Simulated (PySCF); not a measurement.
**C2H2F2 (vinylidene fluoride): BP86/def2-SVP (preoptimised minimum)**

We compute an optimisation with harmonic vibrations of C2H2F2 (vinylidene fluoride). 

The results are computed with PySCF 2.14.0.

## 1. The molecule

C2H2F2: 6 atoms, total charge 0, spin state singlet. As SMILES, `C=C(F)F`. The run starts from this shape.

Bond lengths: C1–C2 1.315 Å, C2–F3 1.313 Å, C2–F4 1.314 Å, C1–H5 1.083 Å, C1–H6 1.075 Å. Angles: C1–C2–F3 125.0°, C1–C2–F4 125.4°, F3–C2–F4 109.6°, C2–C1–H5 119.4°, C2–C1–H6 120.0°, H5–C1–H6 120.6°.

## 2. An optimisation with harmonic vibrations at BP86/def2-SVP (preoptimised minimum)

Input file run.py:

```python
from pyscf import gto, dft, symm
from pyscf.hessian import thermo
from pyscf.geomopt.geometric_solver import kernel as optimise

molecule = gto.M(
    atom=[
    ('C', (-0.244582, 0.960145, -1.070844)),
    ('C', (-0.023682, 0.094545, -0.106344)),
    ('F', (-0.585274, 0.128595, 1.079780)),
    ('F', (0.789919, -0.934234, -0.179970)),
    ('H', (0.270051, 0.844754, -2.016389)),
    ('H', (-0.930708, 1.772753, -0.916445)),
],
    basis='def2-svp',
    charge=0,
    spin=0,
    max_memory=1860,
    verbose=3,
)

ks = dft.RKS(molecule, xc='bp86')
ks.grids.level = 4
ks.conv_tol = 1e-10
converged, mol_eq = optimise(ks, maxsteps=80)
print('converged:', converged)
print(mol_eq.tostring())

ks.reset(mol_eq)
molecule = mol_eq
ks.kernel()
energy = ks.e_tot
print(f'total energy: {energy:.8f} hartree')
hess = ks.Hessian().kernel()
modes = thermo.harmonic_analysis(molecule, hess)
thermo.dump_normal_mode(molecule, modes)
symm.geom.TOLERANCE = 1e-3  # for the symmetry number
th = thermo.thermo(ks, modes['freq_au'], 298.15, 101325)
thermo.dump_thermo(molecule, th)
```

On the command line:

```
$ OMP_NUM_THREADS=1 python run.py
```

The program printed:

```text
maxiter                   80
----------------------------------------------------------
Custom engine selected.
Bonds will be generated from interatomic distances less than 1.20 times sum of covalent radii
18 internal coordinates being used (instead of 18 Cartesians)
Internal coordinate system (atoms numbered from 1):
Distance 1-2
Distance 1-5
Distance 1-6
Distance 2-3
Distance 2-4
Angle 2-1-6
Angle 5-1-6
Angle 1-2-4
Angle 3-2-4
Out-of-Plane 1-2-5-6
Out-of-Plane 2-1-3-4
Dihedral 5-1-2-3
Dihedral 5-1-2-4
Dihedral 6-1-2-3
Dihedral 6-1-2-4
Translation-X 1-6
Translation-Y 1-6
Translation-Z 1-6
Rotation-A 1-6
Rotation-B 1-6
Rotation-C 1-6
> ===== Optimization Info: ====
> Job type: Energy minimization
> Maximum number of optimization cycles: 80
> Initial / maximum trust radius (Angstrom): 0.100 / 0.300
> Convergence Criteria:
> Will converge when all 5 criteria are reached:
>  |Delta-E| < 1.00e-06
>  RMS-Grad  < 3.00e-04
>  Max-Grad  < 4.50e-04
>  RMS-Disp  < 1.20e-03
>  Max-Disp  < 1.80e-03
> === End Optimization Info ===

Geometry optimization cycle 1
Cartesian coordinates (Angstrom)
 Atom        New coordinates             dX        dY        dZ
   C  -0.244582   0.960145  -1.070844    0.000000  0.000000  0.000000
   C  -0.023682   0.094545  -0.106344    0.000000  0.000000  0.000000
   F  -0.585274   0.128595   1.079780    0.000000  0.000000 -0.000000
   F   0.789919  -0.934234  -0.179970    0.000000  0.000000  0.000000
   H   0.270051   0.844754  -2.016389    0.000000  0.000000  0.000000
   H  -0.930708   1.772753  -0.916445    0.000000  0.000000  0.000000

WARN: Mole.unit (angstrom) is changed to Bohr

converged SCF energy = -276.853920296677
[... 10 lines left out ...]
Step    0 : Gradient = 1.488e-02/1.700e-02 (rms/max) Energy = -276.8539202967
[... 11 lines left out ...]
converged SCF energy = -276.855446102398
[... 22 lines left out ...]
converged SCF energy = -276.855461732812
[... 22 lines left out ...]
converged SCF energy = -276.855466401796
[... 22 lines left out ...]
converged SCF energy = -276.855466264784
[... 12 lines left out ...]
Converged! =D
[... 1 line left out ...]
converged: True
[... 6 lines left out ...]
converged SCF energy = -276.855466264772
total energy: -276.85546626 hartree
[... 66 lines left out ...]
Gibbs free energy [Eh] -276.84604
```

It took 92 s on 1 thread of Intel Xeon Platinum 8488C (Sapphire Rapids), shared host; peak memory 0.96 GiB.

## 3. What came out

At BP86/def2-SVP (preoptimised minimum):

| quantity | value |
| --- | --- |
| total energy | -276.85547 Eh |
| dipole moment | 0.94 D |
| HOMO energy | -6.36 eV |
| LUMO energy | -0.57 eV |
| HOMO–LUMO gap | 5.79 eV |
| lowest harmonic wavenumber | 426 cm⁻¹ |
| highest harmonic wavenumber | 3236 cm⁻¹ |
| zero-point energy | 93.3 kJ/mol |

At the final geometry: Bond lengths: C1–C2 1.337 Å, C2–F3 1.329 Å, C2–F4 1.329 Å, C1–H5 1.097 Å, C1–H6 1.097 Å. Angles: C1–C2–F3 125.1°, C1–C2–F4 125.0°, F3–C2–F4 110.0°, C2–C1–H5 119.8°, C2–C1–H6 119.7°, H5–C1–H6 120.5°. The program took a symmetry number of 1 where this shape has 2, so the entropy in its output is too high by R ln(2/1) = 1.38 cal/(mol K). All 12 modes are real, so the shape is a minimum at this level. Mulliken charges run from -0.18 on C1 to +0.30 on C2.
